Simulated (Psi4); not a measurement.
**Vertical ionisation from total energies**

System: singlet silylene (H2Si), singlet, at a GFN2-xTB geometry. Level: MP2/def2-SV(P) in Psi4 1.11. Sums are taken with unrounded values, so a last digit can differ.

Total energies at one geometry, open shells unrestricted:

| state | E (Eh) |
|---|---|
| charge +0, multiplicity 1 | -289.99752 |
| charge +1, multiplicity 2 | -289.67384 |
| charge +0, multiplicity 3 | -289.96849 |

**Question.** Work out the vertical ionisation energy, the singlet-triplet gap.

**Answer.** IP = E(+1) - E(0) = 0.32368 Eh × 27.2114 eV/Eh = 8.81 eV. The triplet lies 0.02903 Eh = 0.79 eV above the singlet. All are values of this method in this basis, for the states on which the SCF converged; none is measured.
